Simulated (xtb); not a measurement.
# C5H12O (2-methyl-1-butanol) at GFN1-xTB

Aim: the vertical singlet–triplet gap of C5H12O (2-methyl-1-butanol) at GFN1-xTB, from 2 runs. 

Program for the calculation: xtb 6.7.1.

11 further runs of the same task are left out: 11 set aside as unsound or not needed.

### Step 1. The molecule

C5H12O: 18 atoms, total charge 0, spin state singlet. SMILES: `CCC(C)CO`. The coordinates come from a GFN2-xTB relaxation. This is one conformer, not always the lowest.

Some bond lengths: C1–C2 1.524 Å, C2–C3 1.533 Å, C3–C4 1.526 Å, C3–C5 1.535 Å, C5–O6 1.408 Å, C1–H7 1.087 Å, C1–H8 1.088 Å, C1–H9 1.088 Å, C2–H10 1.092 Å, C2–H11 1.092 Å, C3–H12 1.098 Å, C4–H13 1.088 Å, C4–H14 1.088 Å, C4–H15 1.086 Å, C5–H16 1.101 Å, C5–H17 1.093 Å. Some angles: C1–C2–C3 113.4°, C2–C3–C4 112.2°, C2–C3–C5 109.7°, C4–C3–C5 109.7°, C3–C5–O6 113.3°, C1–C2–H10 109.1°, C1–C2–H11 109.5°, C3–C2–H10 108.1°, C3–C2–H11 108.9°, C2–C1–H7 111.2°.

### Step 2. Energy and gradient at GFN1-xTB

File .CHRG:

```
0
```

File .UHF:

```
0
```

File geom.xyz:

```xyz
18

C     -1.76532    -1.25172    -0.07608
C     -0.27940    -1.01564     0.16402
C      0.17413     0.40844    -0.17620
C     -0.35126     1.43487     0.82290
C      1.70776     0.46673    -0.22139
O      2.26819    -0.38453    -1.19220
H     -2.37250    -0.63786     0.58487
H     -2.03089    -1.01559    -1.10482
H     -2.01375    -2.29423     0.10927
H      0.29752    -1.71161    -0.44923
H     -0.04101    -1.22253     1.20949
H     -0.20387     0.66445    -1.17524
H      0.00556     2.43158     0.57082
H     -0.01095     1.19300     1.82746
H     -1.43742     1.45325     0.82020
H      2.03150     1.50459    -0.39342
H      2.12273     0.13165     0.73216
H      1.89897    -0.15484    -2.05261
```

On the command line:

```
xtb geom.xyz --json --gfn 1 --grad > out.txt
```

What it wrote, cut to the lines that bear on the results:

```text
* xtb version 6.7.1
[...]
          :  # basis functions                  48          :
[...]
          :  # electrons                        38          :
[...]
          :  Hamiltonian                  GFN1-xTB          :
[...]
          :  net charge                          0          :
          :  unpaired electrons                  0          :
[...]
   *** convergence criteria satisfied after 9 iterations ***
[...]
         ::                     SUMMARY                     ::
         :::::::::::::::::::::::::::::::::::::::::::::::::::::
         :: total energy             -21.758336405068 Eh    ::
         :: gradient norm              0.012509478440 Eh/a0 ::
         :: HOMO-LUMO gap              8.461540339351 eV    ::
         ::.................................................::
         :: SCC energy               -22.008899681428 Eh    ::
         :: -> electrostatic           0.043919969204 Eh    ::
         :: repulsion energy           0.257021810709 Eh    ::
         :: dispersion energy         -0.006458534349 Eh    ::
         :: halogen bond corr.         0.000000000000 Eh    ::
         :: add. restraining           0.000000000000 Eh    ::
         :: total charge              -0.000000000000 e     ::
         :::::::::::::::::::::::::::::::::::::::::::::::::::::
[...]
        19        2.0000           -0.4480276             -12.1915 (HOMO)
        20                         -0.1370717              -3.7299 (LUMO)
[...]
     #   Z sym  total        # sym  WBO       # sym  WBO       # sym  WBO
 ---------------------------------------------------------------------------
     1   6 C    3.997 --     2 C    1.018     8 H    0.987     9 H    0.986
                             7 H    0.986
     2   6 C    3.997 --     1 C    1.018     3 C    0.997    11 H    0.980
                            10 H    0.976
     3   6 C    3.995 --     4 C    1.009     2 C    0.997     5 C    0.984
                            12 H    0.972
     4   6 C    3.997 --     3 C    1.009    14 H    0.987    13 H    0.986
                            15 H    0.984
     5   6 C    3.920 --     3 C    0.984    17 H    0.977    16 H    0.973
                             6 O    0.961
     6   8 O    1.926 --     5 C    0.961    18 H    0.885
     7   1 H    1.006 --     1 C    0.986
     8   1 H    1.004 --     1 C    0.987
[...]
          | TOTAL ENERGY              -21.758336405068 Eh   |
          | GRADIENT NORM               0.012509478440 Eh/α |
          | HOMO-LUMO GAP               8.461540339351 eV   |
           -------------------------------------------------
[...]
```

Standard error:

```text
normal termination of xtb
```

Run time: 0.047 s. Hardware: 1 thread of Intel Xeon Platinum 8375C at 2.90GHz (Ice Lake), shared host.

### Step 3. The triplet at the same level

File in.coord:

```
$coord angs
    -1.7653200    -1.2517200    -0.0760800  C
    -0.2794000    -1.0156400     0.1640200  C
     0.1741300     0.4084400    -0.1762000  C
    -0.3512600     1.4348700     0.8229000  C
     1.7077600     0.4667300    -0.2213900  C
     2.2681900    -0.3845300    -1.1922000  O
    -2.3725000    -0.6378600     0.5848700  H
    -2.0308900    -1.0155900    -1.1048200  H
    -2.0137500    -2.2942300     0.1092700  H
     0.2975200    -1.7116100    -0.4492300  H
    -0.0410100    -1.2225300     1.2094900  H
    -0.2038700     0.6644500    -1.1752400  H
     0.0055600     2.4315800     0.5708200  H
    -0.0109500     1.1930000     1.8274600  H
    -1.4374200     1.4532500     0.8202000  H
     2.0315000     1.5045900    -0.3934200  H
     2.1227300     0.1316500     0.7321600  H
     1.8989700    -0.1548400    -2.0526100  H
$end
```

On the command line:

```
xtb in.coord --gfn 1 -c 0 -u 2 --grad | tee xtb.out
```

What it wrote, cut to the lines that bear on the results:

```text
* xtb version 6.7.1
[...]
          :  # basis functions                  48          :
[...]
          :  # electrons                        38          :
[...]
          :  Hamiltonian                  GFN1-xTB          :
[...]
          :  net charge                          0          :
          :  unpaired electrons                  2          :
[...]
   *** convergence criteria satisfied after 21 iterations ***
[...]
         ::                     SUMMARY                     ::
         :::::::::::::::::::::::::::::::::::::::::::::::::::::
         :: total energy             -21.431422423747 Eh    ::
         :: gradient norm              0.081450065988 Eh/a0 ::
         :: HOMO-LUMO gap              0.077302745073 eV    ::
         ::.................................................::
         :: SCC energy               -21.681985700107 Eh    ::
         :: -> electrostatic           0.034273071678 Eh    ::
         :: repulsion energy           0.257021810709 Eh    ::
         :: dispersion energy         -0.006458534349 Eh    ::
         :: halogen bond corr.         0.000000000000 Eh    ::
         :: add. restraining           0.000000000000 Eh    ::
         :: total charge              -0.000000000519 e     ::
         :::::::::::::::::::::::::::::::::::::::::::::::::::::
[...]
        20        0.8166           -0.1365535              -3.7158 (HOMO)
        21        0.1829           -0.1337127              -3.6385 (LUMO)
[...]
          | TOTAL ENERGY              -21.431422423747 Eh   |
          | GRADIENT NORM               0.081450065988 Eh/α |
          | HOMO-LUMO GAP               0.077302745073 eV   |
           -------------------------------------------------
[...]
```

Standard error:

```text
normal termination of xtb
```

Wall time 0.055 s (1 thread of Intel Xeon Platinum 8375C at 2.90GHz (Ice Lake), shared host).

### Step 4. Summary of results

At GFN1-xTB:

```
                                        quantity          value
                           singlet: total energy   -21.75834 Eh
                          singlet: dipole moment         2.42 D
                            singlet: HOMO energy      -12.19 eV
                            singlet: LUMO energy       -3.73 eV
                          singlet: HOMO–LUMO gap        8.46 eV
                      singlet: dispersion energy  -16.96 kJ/mol
               singlet: largest force on an atom     0.284 eV/Å
                           triplet: total energy   -21.43142 Eh
                          triplet: dipole moment         1.53 D
            triplet: HOMO energy (partly filled)       -3.72 eV
                            triplet: LUMO energy       -3.64 eV
                      triplet: dispersion energy  -16.96 kJ/mol
               triplet: largest force on an atom     2.455 eV/Å
vertical energy of the triplet above the singlet       8.896 eV
```

**Reading.** The method runs without spin polarisation, so open shells lack the exchange term that lowers high spin: such gaps come out too high and can have the wrong sign. The largest force (singlet) is 0.28 eV/Å: the shape isn't a stationary point for this species at this level. At this shape the triplet lies 8.90 eV (205 kcal/mol) above the singlet.
